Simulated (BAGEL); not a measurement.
# C3H4 (cyclopropene) at 4 levels

We compute a comparison of 4 runs (B3LYP/6-31G*, B3LYP/aug-cc-pVDZ, PBE0/aug-cc-pVDZ, RI-MP2/aug-cc-pVDZ) of C3H4 (cyclopropene). 

Program for the calculation: BAGEL 1.2.2.

## Step 1: Starting point

C3H4: 7 atoms, total charge 0, spin state singlet. As SMILES, `C1=CC1`. The coordinates come from a PBE0-D4/def2-TZVP relaxation.

Bond lengths: C1–C2 1.287 Å, C1–C3 1.498 Å, C2–C3 1.498 Å, C1–H4 1.076 Å, C2–H5 1.076 Å, C3–H6 1.091 Å, C3–H7 1.091 Å. Some angles: C1–C2–C3 64.6°, C2–C1–C3 64.6°, C1–C3–C2 50.9°, C1–C2–H5 149.8°, C3–C2–H5 145.6°, C2–C1–H4 149.8°, C3–C1–H4 145.6°, C1–C3–H6 119.6°, C1–C3–H7 119.6°, C2–C3–H6 119.6°.

## Step 2: The energy at B3LYP/6-31G(d) (density fitting with cc-pvqz-jkfit, spherical functions) (run 1)

File job.json:

```json
{ "bagel" : [

{
  "title" : "molecule",
  "basis" : "6-31gs.json",
  "df_basis" : "cc-pvqz-jkfit",
  "angstrom" : "true",
  "geometry" : [
    { "atom" : "C", "xyz" : [   -0.752090,   -0.248530,   -0.376670 ] },
    { "atom" : "C", "xyz" : [    0.214970,    0.558440,   -0.641260 ] },
    { "atom" : "C", "xyz" : [    0.341100,   -0.196810,    0.646440 ] },
    { "atom" : "H", "xyz" : [   -1.695090,   -0.691520,   -0.647080 ] },
    { "atom" : "H", "xyz" : [    0.670660,    1.282600,   -1.294370 ] },
    { "atom" : "H", "xyz" : [    0.170440,    0.318020,    1.592540 ] },
    { "atom" : "H", "xyz" : [    1.050010,   -1.022200,    0.720390 ] }
  ]
},
{ "title" : "ks", "xc_func" : "b3lyp", "charge" : 0 },
{ "title" : "print", "file" : "orbitals.molden", "orbitals" : "true" }

]}
```

The basis set 6-31G* is read from a file made from the Basis Set Exchange's data (not shown).

Started as:

```sh
$ BAGEL_NUM_THREADS=1 BAGEL job.json > job.out
```

The log of the run:

```text
* using 1 threads per process

  ===============================================================
  ===============================================================

  *** Geometry ***

  { "atom" : "C", "xyz" : [     -1.421244,     -0.469654,     -0.711803 ] },
  { "atom" : "C", "xyz" : [      0.406234,      1.055299,     -1.211806 ] },
  { "atom" : "C", "xyz" : [      0.644586,     -0.371917,      1.221595 ] },
  { "atom" : "H", "xyz" : [     -3.203256,     -1.306783,     -1.222804 ] },
  { "atom" : "H", "xyz" : [      1.267364,      2.423763,     -2.446005 ] },
  { "atom" : "H", "xyz" : [      0.322085,      0.600971,      3.009464 ] },
  { "atom" : "H", "xyz" : [      1.984231,     -1.931678,      1.361340 ] },

  Number of auxiliary basis functions:      522

  Since a DF basis is specified, we compute 2- and 3-index integrals:
    o Being stored without compression. Storage requirement is 0.010 GB

  Number of basis functions:       50
  Number of electrons      :       22

    * METHOD: MOLECULE                             0.22

  *** Kohn-Sham DFT ***

    * Removing 11875 points whose weight is below 1.00e-10
    * Grid points: 92467

  === Nuclear Repulsion ===
    64.1124937117

       - DIIS with orbital gradients will be used.

  === KS iteration (b3lyp / 6-31gs.json) ===
      0        -96.75647187          0.22296009           0.16
      1       -101.67042646          0.12987063           0.16
      2       -101.88961372          0.20792819           0.16
      3       -114.04103854          0.11627149           0.16
      4       -112.15174012          0.13224504           0.16
      5       -115.44766835          0.08394585           0.16
      6       -115.56856047          0.07893518           0.15
      7       -116.29431981          0.04096726           0.15
      8       -116.61640015          0.00096382           0.16
      9       -116.61660064          0.00017656           0.16
     10       -116.61660268          0.00015334           0.15
     11       -116.61660604          0.00005210           0.16
     12       -116.61660641          0.00002073           0.15
     13       -116.61660648          0.00000191           0.15
     14       -116.61660648          0.00000021           0.15
     15       -116.61660648          0.00000014           0.15
     16       -116.61660648          0.00000002           0.16
     17       -116.61660648          0.00000001           0.17
    * SCF iteration converged.

    * Permanent dipole moment:
           (    0.093004,    -0.053671,     0.176264) a.u.

    * METHOD: KS                                   3.17

    * METHOD: PRINT                                0.01

  ===============================================================
```

Run time: 3.6 s. Hardware: 1 thread of Arm Neoverse V1, shared host; peak memory 0.24 GiB.

## Step 3: A single-point energy at B3LYP/aug-cc-pVDZ (density fitting with cc-pvqz-jkfit) (run 2)

File job.json:

```json
{ "bagel": [

{
  "title": "molecule",
  "basis": "aug-cc-pvdz.json",
  "df_basis": "cc-pvqz-jkfit",
  "angstrom": true,
  "geometry": [
    { "atom": "C", "xyz": [   -0.752090,   -0.248530,   -0.376670 ] },
    { "atom": "C", "xyz": [    0.214970,    0.558440,   -0.641260 ] },
    { "atom": "C", "xyz": [    0.341100,   -0.196810,    0.646440 ] },
    { "atom": "H", "xyz": [   -1.695090,   -0.691520,   -0.647080 ] },
    { "atom": "H", "xyz": [    0.670660,    1.282600,   -1.294370 ] },
    { "atom": "H", "xyz": [    0.170440,    0.318020,    1.592540 ] },
    { "atom": "H", "xyz": [    1.050010,   -1.022200,    0.720390 ] }
  ]
},
{
  "title": "ks",
  "xc_func": "b3lyp"
},
{
  "title": "print",
  "file": "orbitals.molden",
  "orbitals": true
}

]}
```

The basis set aug-cc-pVDZ is read from a file made from the Basis Set Exchange's data (not shown).

Started as:

```sh
$ BAGEL_NUM_THREADS=1 BAGEL job.json > job.out
```

The log of the run:

```text
* using 1 threads per process

  ===============================================================
  ===============================================================

  *** Geometry ***

  { "atom" : "C", "xyz" : [     -1.421244,     -0.469654,     -0.711803 ] },
  { "atom" : "C", "xyz" : [      0.406234,      1.055299,     -1.211806 ] },
  { "atom" : "C", "xyz" : [      0.644586,     -0.371917,      1.221595 ] },
  { "atom" : "H", "xyz" : [     -3.203256,     -1.306783,     -1.222804 ] },
  { "atom" : "H", "xyz" : [      1.267364,      2.423763,     -2.446005 ] },
  { "atom" : "H", "xyz" : [      0.322085,      0.600971,      3.009464 ] },
  { "atom" : "H", "xyz" : [      1.984231,     -1.931678,      1.361340 ] },

  Number of auxiliary basis functions:      522

  Since a DF basis is specified, we compute 2- and 3-index integrals:
    o Being stored without compression. Storage requirement is 0.046 GB

  Number of basis functions:      105
  Number of electrons      :       22

    * METHOD: MOLECULE                             0.30

  *** Kohn-Sham DFT ***

    * Removing 11875 points whose weight is below 1.00e-10
    * Grid points: 92467

  === Nuclear Repulsion ===
    64.1124937117

       - DIIS with orbital gradients will be used.

  === KS iteration (b3lyp / aug-cc-pvdz.json) ===
      0        -96.77609189          0.10382619           0.33
      1        -97.03644391          0.14675665           0.32
      2       -104.36667242          0.10343144           0.33
      3       -115.74224935          0.05481869           0.31
      4       -116.53881488          0.01624860           0.32
      5       -116.59867254          0.00936367           0.32
      6       -116.63114923          0.00086183           0.33
      7       -116.63132972          0.00024437           0.32
      8       -116.63134168          0.00014156           0.32
      9       -116.63134648          0.00007532           0.33
     10       -116.63134845          0.00000422           0.33
     11       -116.63134845          0.00000196           0.33
     12       -116.63134845          0.00000014           0.32
     13       -116.63134845          0.00000004           0.33
     14       -116.63134845          0.00000001           0.32
     15       -116.63134845          0.00000001           0.33
    * SCF iteration converged.

    * Permanent dipole moment:
           (    0.085354,    -0.049263,     0.161766) a.u.

    * METHOD: KS                                   5.70

    * METHOD: PRINT                                0.03

  ===============================================================
```

Run time: 6.3 s. Hardware: 1 thread of Arm Neoverse V1, shared host; peak memory 0.46 GiB.

Run 3 isn't shown in full; the table further down has it.

## Step 4: A single-point energy at RI-MP2/aug-cc-pVDZ (density fitting with cc-pvqz-jkfit) (run 4)

File calc.json:

```json
{ "bagel" : [

{
  "title" : "molecule",
  "basis" : "aug-cc-pvdz.json",
  "df_basis" : "cc-pvqz-jkfit",
  "angstrom" : true,
  "geometry" : [
    { "atom" : "C", "xyz" : [   -0.752090,   -0.248530,   -0.376670 ] },
    { "atom" : "C", "xyz" : [    0.214970,    0.558440,   -0.641260 ] },
    { "atom" : "C", "xyz" : [    0.341100,   -0.196810,    0.646440 ] },
    { "atom" : "H", "xyz" : [   -1.695090,   -0.691520,   -0.647080 ] },
    { "atom" : "H", "xyz" : [    0.670660,    1.282600,   -1.294370 ] },
    { "atom" : "H", "xyz" : [    0.170440,    0.318020,    1.592540 ] },
    { "atom" : "H", "xyz" : [    1.050010,   -1.022200,    0.720390 ] }
  ]
},
{ "title" : "hf" },
{ "title" : "mp2", "ncore" : 3 }

]}
```

The basis set aug-cc-pVDZ is read from a file made from the Basis Set Exchange's data (not shown).

Started as:

```sh
$ BAGEL_NUM_THREADS=1 BAGEL calc.json > calc.out
```

The log of the run:

```text
* using 1 threads per process

  ===============================================================
  ===============================================================

  *** Geometry ***

  { "atom" : "C", "xyz" : [     -1.421244,     -0.469654,     -0.711803 ] },
  { "atom" : "C", "xyz" : [      0.406234,      1.055299,     -1.211806 ] },
  { "atom" : "C", "xyz" : [      0.644586,     -0.371917,      1.221595 ] },
  { "atom" : "H", "xyz" : [     -3.203256,     -1.306783,     -1.222804 ] },
  { "atom" : "H", "xyz" : [      1.267364,      2.423763,     -2.446005 ] },
  { "atom" : "H", "xyz" : [      0.322085,      0.600971,      3.009464 ] },
  { "atom" : "H", "xyz" : [      1.984231,     -1.931678,      1.361340 ] },

  Number of auxiliary basis functions:      522

  Since a DF basis is specified, we compute 2- and 3-index integrals:
    o Being stored without compression. Storage requirement is 0.046 GB

  Number of basis functions:      105
  Number of electrons      :       22

    * METHOD: MOLECULE                             0.29

  *** RHF ***

  === Nuclear Repulsion ===
    64.1124937117

      * DIIS with orbital gradients will be used.

  === RHF iteration (aug-cc-pvdz.json) ===
      0       -115.63309962          0.02089466           0.06
      1       -115.79382785          0.01246718           0.06
      2       -115.83517261          0.00154874           0.06
      3       -115.83647542          0.00023220           0.06
      4       -115.83649867          0.00006262           0.06
      5       -115.83650090          0.00002081           0.06
      6       -115.83650112          0.00000395           0.06
      7       -115.83650113          0.00000102           0.06
      8       -115.83650113          0.00000014           0.06
      9       -115.83650113          0.00000006           0.06
     10       -115.83650113          0.00000001           0.06
     11       -115.83650113          0.00000000           0.06
    * SCF iteration converged.

    * Permanent dipole moment:
           (    0.087323,    -0.050386,     0.165486) a.u.

    * METHOD: HF                                   0.81

  *** RHF ***

  === Nuclear Repulsion ===
    64.1124937117

      * DIIS with orbital gradients will be used.

  === RHF iteration (aug-cc-pvdz.json) ===
      0       -115.83650113          0.00000000           0.05
    * SCF iteration converged.

    * Permanent dipole moment:
           (    0.087323,    -0.050386,     0.165486) a.u.

  === DF-MP2 calculation ===

    * freezing 3 orbitals
    * 3-index integral transformation done
    * assembly done

      MP2 correlation energy:   -0.4124231367      0.05

      MP2 total energy:       -116.2489242644

    * METHOD: MP2                                  0.18

  ===============================================================
```

Run time: 1.4 s. Hardware: 1 thread of Arm Neoverse V1, shared host.

## Step 5: All runs side by side

```tsv
run	level	frozen core orbitals	energy (Eh)	dipole moment (D)	HOMO energy (eV)	LUMO energy (eV)	wall time
1	B3LYP/6-31G* (density fitting with cc-pvqz-jkfit, spherical functions)	–	-116.616606	0.52	-6.75	0.51	3.6 s
2	B3LYP/aug-cc-pVDZ (density fitting with cc-pvqz-jkfit)	–	-116.631348	0.48	-7.02	-0.29	6.3 s
3	PBE0/aug-cc-pVDZ (density fitting with cc-pvqz-jkfit)	–	-116.485920	0.49	-7.22	-0.02	5.7 s
4	RI-MP2/aug-cc-pVDZ (density fitting with cc-pvqz-jkfit)	3	-116.248924	–	–	–	1.4 s
```

## Step 6: What came out

| quantity | value |
| --- | --- |
| run 4: total energy | -116.24892 Eh |
| run 4: correlation energy (3 core orbitals frozen) | -412.4 mEh |

In words: Over runs 1, 2, 3 the dipole moment (its size) runs from 0.48 D (B3LYP/aug-cc-pVDZ) to 0.52 D (B3LYP/6-31G*). Over runs 1, 2, 3 the HOMO–LUMO gap runs from 6.73 eV (B3LYP/aug-cc-pVDZ) to 7.26 eV (B3LYP/6-31G*). Totals of different functionals can't be ranked against each other. All runs together took 17 s, the longest 6.3 s.
